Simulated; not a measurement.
Relaxed structures of CH$_{3}$NS$_{2}$, closed shell (PBE0-D4/def2-TZVP; forces vanish, vibrations not checked; lower isomers may exist, and structures with a doubtful reference or unclear bonds are left out; Å). Basis: def2-TZVPP; cores frozen in the correlated methods.

Question: Rank them by CCSD(T) energy, lowest first, and give each one's height above the lowest. Links in brackets join atoms within 1.22 times the sum of their covalent radii (1.1 for two metals). (Judge from chemistry; the value comes from the calculation.)
A.
CH₃NS₂ ([NH][C]([SH])[SH])
```
7
angstrom
N 1.1237 -1.2192 0.3015
C 0.2970 -0.2818 0.1495
S 0.3726 1.0643 1.2866
S -0.9403 -0.2585 -1.1277
H 1.0745 -1.9079 -0.4457
H -0.8656 1.5295 1.0665
H -1.0619 1.0736 -1.2307
```
B.
CH₃NS₂ ([NH2][C]([S])[SH])
```
7
angstrom
N 0.9803 -1.2726 0.3501
C 0.2669 -0.1491 0.1871
S 0.2707 1.0968 1.2530
S -0.6718 -0.1743 -1.3065
H 0.9645 -2.0265 -0.3149
H 1.5504 -1.3550 1.1741
H -1.2022 1.0387 -1.1065
```
C.
a complex of CHNS ([N][C][SH]) + H₂S
```
7
angstrom
N 0.9520 -1.6272 0.4014
C 0.2830 -1.0464 -0.3394
S 0.0807 2.2613 1.2604
S -0.6922 -0.2170 -1.4312
H 0.9959 1.2963 1.4538
H -0.7987 1.6627 2.0794
H -0.6478 0.9255 -0.6901
```

Answer: By the calculation: B (0.000 eV), A (0.553 eV), C (0.671 eV). Heights count from the lowest.

No T1 diagnostic of these runs exceeds 0.017.

For scale, one of the runs: CCSD(T)/def2-TZVPP, 188 basis functions, launched by `dft run in.yaml --threads 2 --pin off --events-out ev --progress --plain --max-ram 4352MiB`. Time: 31 s of wall clock on 2 CPU threads of an Intel Xeon Platinum 8488C; the host was shared. Peak host memory: 1.9 GiB.
